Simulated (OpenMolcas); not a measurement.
# Li2 (lithium dimer): a chain of runs

Aim: a single-point energy (UHF/3-21G), then the energy (CASSCF(2,2)/3-21G), then the energy (CASPT2(2,2)/3-21G), then a single-point energy (SC-NEVPT2(2,2)/3-21G), then the energy (MRCI(2,2)/3-21G) of Li2 (lithium dimer). 

Program for the calculation: OpenMolcas 26.06.

## Step 1: The molecule

Li2: 2 atoms, total charge 0, spin state singlet. As SMILES, `[Li][Li]`. The Li1–Li2 distance was set to 4.678 Å, away from the relaxed value.

## Step 2: The energy at UHF/3-21G (run 1)

File step1.input:

```
* Li2 Hartree-Fock

&GATEWAY
  BASLIB = $CurrDir
  COORD
  2
  angstrom
  Li       0.000000       0.000000      -2.004700
  Li       0.000000       0.000000       2.672900
  BASIS = 3-21G
  GROUP = NoSym

&SEWARD

&SCF
  UHF
  SCRAMBLE = 0.25
  PRORBITALS = 1 1
```

The basis set 3-21G is read from a file made from the Basis Set Exchange's data (not shown).

Run with:

```sh
$ export MOLCAS_MEM=1860
$ pymolcas step1.input > step1.log
```

The program printed:

```text
--- Start Module: gateway ---
[...]
--- Stop Module: gateway /rc=_RC_ALL_IS_WELL_ ---
--- Start Module: seward ---
[...]
      Basis functions           18
--- Stop Module: seward /rc=_RC_ALL_IS_WELL_ ---
[...]
--- Start Module: scf ---
[...]
       Convergence after  16 Iterations
[...]
::    Total SCF energy                                -14.7644421922
[...]
      Total spin, S                                     0.5853213853
[...]
      Total electronic charge=    6.000000
      Total            charge=   -0.000000
[...]
      Dipole Moment (debye):
      Origin of the operator (angstrom)=    0.0000    0.0000    0.3341
                   X= -4.0071E-08               Y=  1.5821E-06               Z= -2.9851E-04           Total=  2.9851E-04
      Quadrupole Moment (debye*angstrom):
[...]
--- Stop Module: scf /rc=_RC_ALL_IS_WELL_ ---
[...]
```

Run time: 2.5 s. Hardware: 1 thread of Intel Xeon Platinum 8259CL at 2.50GHz (Skylake/Cascade Lake), shared host; peak memory 0.37 GiB.

## Step 3: A single-point energy at CASSCF(2,2)/3-21G (run 2)

File step2.inp:

```
&GATEWAY
BasLib
$CurrDir
Coord
2
angstrom
Li       0.000000       0.000000      -2.004700
Li       0.000000       0.000000       2.672900
Basis
3-21G
Group
NoSym
&SEWARD
&RASSCF
FileOrb
$CurrDir/step1.UnaOrb
Spin
1
Nactel
2 0 0
Inactive
2
Ras2
2
OrbListing
Nothing
OrbAppear
Compact
```

The basis set 3-21G is read from a file made from the Basis Set Exchange's data (not shown).

Run with:

```sh
$ export MOLCAS_MEM=1860
$ pymolcas step2.inp > step2.log
```

The program printed:

```text
--- Start Module: gateway ---
[...]
--- Stop Module: gateway /rc=_RC_ALL_IS_WELL_ ---
--- Start Module: seward ---
[...]
      Basis functions           18
--- Stop Module: seward /rc=_RC_ALL_IS_WELL_ ---
[...]
--- Start Module: rasscf ---
[...]
      Number of active orbitals                  2
[...]
      Spin quantum number                      0.0
[...]
      Active orbitals                            2
[...]
      Number of CSFs                             3
[...]
      Number of root(s) required                 1
[...]
      Convergence after 14 iterations
[...]
      printout of CI-coefficients larger than  0.05 for root  1
      energy=     -14.767048
      conf/sym  11     Coeff  Weight
             1  20  -0.86550 0.74908
             3  02   0.50092 0.25092
      Natural orbitals and occupation numbers for root  1
      sym 1:   1.498166   0.501834
      ************************************************************************************************************************
      *                                                    Final results                                                     *
[...]
::    RASSCF root number  1 Total energy:    -14.76704817
[...]
      Total electronic charge=    6.000000
      Total            charge=   -0.000000
[...]
      Dipole Moment (debye):
      Origin of the operator (angstrom)=    0.0000    0.0000    0.3341
                   X=  2.1699E-08               Y=  1.8350E-07               Z= -8.0989E-05           Total=  8.0989E-05
      Quadrupole Moment (debye*angstrom):
[...]
--- Stop Module: rasscf /rc=_RC_ALL_IS_WELL_ ---
[...]
```

Run time: 2.6 s. Hardware: 1 thread of Intel Xeon Platinum 8259CL at 2.50GHz (Skylake/Cascade Lake), shared host; peak memory 0.37 GiB.

## Step 4: A single-point energy at CASPT2(2,2)/3-21G (run 3)

File step3.inp:

```
&gateway
baslib = $CurrDir
coord
2
angstrom
Li       0.000000       0.000000      -2.004700
Li       0.000000       0.000000       2.672900
basis = 3-21G
group = NoSym
&seward
&rasscf
fileorb = $CurrDir/step2.RasOrb
spin = 1
nactel = 2 0 0
inactive = 2
ras2 = 2
orblisting = Nothing
orbappear = Compact
&caspt2
imaginary = 0.1
frozen = 0
```

The basis set 3-21G is read from a file made from the Basis Set Exchange's data (not shown).

Run with:

```sh
$ export MOLCAS_MEM=1860
$ pymolcas step3.inp > step3.log
```

The program printed:

```text
--- Start Module: gateway ---
[...]
--- Stop Module: gateway /rc=_RC_ALL_IS_WELL_ ---
[...]
      Basis functions           18
[...]
--- Start Module: rasscf ---
[...]
      Number of active orbitals                  2
[...]
      Spin quantum number                      0.0
[...]
      Active orbitals                            2
[...]
      Number of CSFs                             3
[...]
      Number of root(s) required                 1
[...]
      Convergence after  4 iterations
[...]
      printout of CI-coefficients larger than  0.05 for root  1
      energy=     -14.767048
      conf/sym  11     Coeff  Weight
             1  20  -0.86549 0.74908
             3  02   0.50092 0.25092
      Natural orbitals and occupation numbers for root  1
      sym 1:   1.498160   0.501840
      ************************************************************************************************************************
      *                                                    Final results                                                     *
[...]
::    RASSCF root number  1 Total energy:    -14.76704817
[...]
      Total electronic charge=    6.000000
      Total            charge=   -0.000000
[...]
      Dipole Moment (debye):
      Origin of the operator (angstrom)=    0.0000    0.0000    0.3341
                   X=  1.2516E-08               Y=  9.9046E-08               Z= -5.6708E-05           Total=  5.6708E-05
      Quadrupole Moment (debye*angstrom):
[...]
--- Stop Module: rasscf /rc=_RC_ALL_IS_WELL_ ---
--- Start Module: caspt2 ---
[...]
 ###    WARNING: User changed nr of frozen orbitals.                         ###
 ###############################################################################
[...]
      E2 (Variational):          -0.0020717996
      Total energy:             -14.7691199716
[...]
      Reference weight:           0.99684
[...]
::    CASPT2 Root  1     Total energy:    -14.76911997
[...]
--- Stop Module: caspt2 /rc=_RC_ALL_IS_WELL_ ---
[...]
```

It took 2.5 s on 1 thread of Intel Xeon Platinum 8259CL at 2.50GHz (Skylake/Cascade Lake), shared host; peak memory 0.37 GiB.

## Step 5: A single-point energy at SC-NEVPT2(2,2)/3-21G (run 4)

File step4.input:

```
* Li2 NEVPT2

&GATEWAY
 BasLib
 $CurrDir
 Coord
 2
 angstrom
 Li       0.000000       0.000000      -2.004700
 Li       0.000000       0.000000       2.672900
 Basis
 3-21G
 Group
 NoSym

&SEWARD

&RASSCF
 FileOrb
 $CurrDir/step2.RasOrb
 Spin
 1
 Nactel
 2 0 0
 Inactive
 2
 Ras2
 2
 OrbListing
 Nothing
 OrbAppear
 Compact

&CASPT2
 SC-NEVPT2
 Frozen
 0
```

The basis set 3-21G is read from a file made from the Basis Set Exchange's data (not shown).

Run with:

```sh
$ export MOLCAS_MEM=1860
$ pymolcas step4.input > step4.log
```

The program printed:

```text
--- Start Module: gateway ---
[...]
--- Stop Module: gateway /rc=_RC_ALL_IS_WELL_ ---
[...]
      Basis functions           18
[...]
--- Start Module: rasscf ---
[...]
      Number of active orbitals                  2
[...]
      Spin quantum number                      0.0
[...]
      Active orbitals                            2
[...]
      Number of CSFs                             3
[...]
      Number of root(s) required                 1
[...]
      Convergence after  4 iterations
[...]
      printout of CI-coefficients larger than  0.05 for root  1
      energy=     -14.767048
      conf/sym  11     Coeff  Weight
             1  20  -0.86549 0.74908
             3  02   0.50092 0.25092
      Natural orbitals and occupation numbers for root  1
      sym 1:   1.498160   0.501840
      ************************************************************************************************************************
      *                                                    Final results                                                     *
[...]
::    RASSCF root number  1 Total energy:    -14.76704817
[...]
      Total electronic charge=    6.000000
      Total            charge=   -0.000000
[...]
      Dipole Moment (debye):
      Origin of the operator (angstrom)=    0.0000    0.0000    0.3341
                   X=  1.2516E-08               Y=  9.9046E-08               Z= -5.6708E-05           Total=  5.6708E-05
      Quadrupole Moment (debye*angstrom):
[...]
--- Stop Module: rasscf /rc=_RC_ALL_IS_WELL_ ---
--- Start Module: caspt2 ---
[...]
 ###    WARNING: User changed nr of frozen orbitals.                         ###
 ###############################################################################
[...]
      E2 (Variational):          -0.0016452858
[...]
      E2 (Variational):          -0.0016452854
      Total energy:             -14.7686934575
[...]
      Reference weight:           0.99820
[...]
::    SC-NEVPT2 Root  1     Total energy:    -14.76869346
[...]
--- Stop Module: caspt2 /rc=_RC_ALL_IS_WELL_ ---
[...]
```

Run time: 2.4 s. Hardware: 1 thread of Intel Xeon Platinum 8259CL at 2.50GHz (Skylake/Cascade Lake), shared host; peak memory 0.37 GiB.

## Step 6: A single-point energy at MRCI(2,2)/3-21G (run 5)

File step5.inp:

```
* Li2 MRCI

&GATEWAY
  BASLIB
  $CurrDir
  COORD
  2
  angstrom
  Li       0.000000       0.000000      -2.004700
  Li       0.000000       0.000000       2.672900
  BASIS
  3-21G
  GROUP
  NoSym

&SEWARD

&RASSCF
  FILEORB
  $CurrDir/step2.RasOrb
  SPIN
  1
  NACTEL
  2 0 0
  INACTIVE
  2
  RAS2
  2
  ORBLISTING
  Nothing
  ORBAPPEAR
  Compact

&MOTRA
  LUMORB
  FROZEN
  0

&GUGA
  ELECTRONS
  6
  SPIN
  1
  INACTIVE
  2
  ACTIVE
  2
  CIALL
  1

&MRCI
  SDCI
```

The basis set 3-21G is read from a file made from the Basis Set Exchange's data (not shown).

Run with:

```sh
$ export MOLCAS_MEM=1860
$ pymolcas step5.inp > step5.log
```

The program printed:

```text
--- Start Module: gateway ---
[...]
--- Stop Module: gateway /rc=_RC_ALL_IS_WELL_ ---
[...]
      Basis functions           18
[...]
      Number of active orbitals                  2
[...]
      Spin quantum number                      0.0
[...]
      Active orbitals                            2
[...]
      Number of CSFs                             3
[...]
      Number of root(s) required                 1
[...]
      Convergence after  4 iterations
[...]
      printout of CI-coefficients larger than  0.05 for root  1
      energy=     -14.767048
      conf/sym  11     Coeff  Weight
             1  20  -0.86549 0.74908
             3  02   0.50092 0.25092
      Natural orbitals and occupation numbers for root  1
      sym 1:   1.498160   0.501840
      ************************************************************************************************************************
      *                                                    Final results                                                     *
[...]
::    RASSCF root number  1 Total energy:    -14.76704817
[...]
      Dipole Moment (debye):
      Origin of the operator (angstrom)=    0.0000    0.0000    0.3341
                   X=  1.2516E-08               Y=  9.9046E-08               Z= -5.6708E-05           Total=  5.6708E-05
      Quadrupole Moment (debye*angstrom):
[...]
      *** WARNING: Default frozen orbitals is overwritten by user input.
      *** Default values:   2
[...]
--- Start Module: guga ---
[...]
--- Stop Module: guga /rc=_RC_ALL_IS_WELL_ ---
--- Start Module: mrci ---
[...]
       (But an ACPF correction will be computed)
       USE THE DEFAULT ACPF G-VALUE GFAC=  0.33333333333333331
[...]
                      CI ENERGY:   -14.77108342
[...]
                ACPF CORRECTION:    -0.00005436
[...]
      Total electronic charge=    6.000000
      Total            charge=    0.000000
[...]
     ACPF CORRECTION:     -0.00005436
[...]
  CI State   1     Total energy:    -14.77108342     QDav:     -0.00008209     QACPF:     -0.00005436
[...]
--- Stop Module: mrci /rc=_RC_ALL_IS_WELL_ ---
[...]
```

Wall time 2.5 s (1 thread of Intel Xeon Platinum 8259CL at 2.50GHz (Skylake/Cascade Lake), shared host); peak memory 0.37 GiB.

## Step 7: Summary of results

| quantity | value |
| --- | --- |
| run 1, UHF/3-21G: total energy | -14.76444 Eh |
| run 1, UHF/3-21G: dipole moment | 0.00 D |
| run 1, UHF/3-21G: HOMO energy | -5.28 eV |
| run 1, UHF/3-21G: LUMO energy | 0.34 eV |
| run 1, UHF/3-21G: HOMO–LUMO gap | 5.62 eV |
| run 1, UHF/3-21G: ⟨S²⟩ | 0.928 |
| run 2, CASSCF(2,2)/3-21G: total energy | -14.76705 Eh |
| run 2, CASSCF(2,2)/3-21G: dipole moment (CASSCF density) | 0.00 D |
| run 3, CASPT2(2,2)/3-21G: total energy | -14.76912 Eh |
| run 3, CASPT2(2,2)/3-21G: dipole moment (CASSCF density) | 0.00 D |
| run 4, SC-NEVPT2(2,2)/3-21G: total energy | -14.76869 Eh |
| run 4, SC-NEVPT2(2,2)/3-21G: dipole moment (CASSCF density) | 0.00 D |
| run 5, MRCI(2,2)/3-21G: total energy | -14.77108 Eh |
| run 5, MRCI(2,2)/3-21G: dipole moment (CASSCF density) | 0.00 D |

**Reading.** ⟨S²⟩ (run 1, UHF/3-21G) is 0.93 where a pure singlet has 0.00: the reference is spin-contaminated.
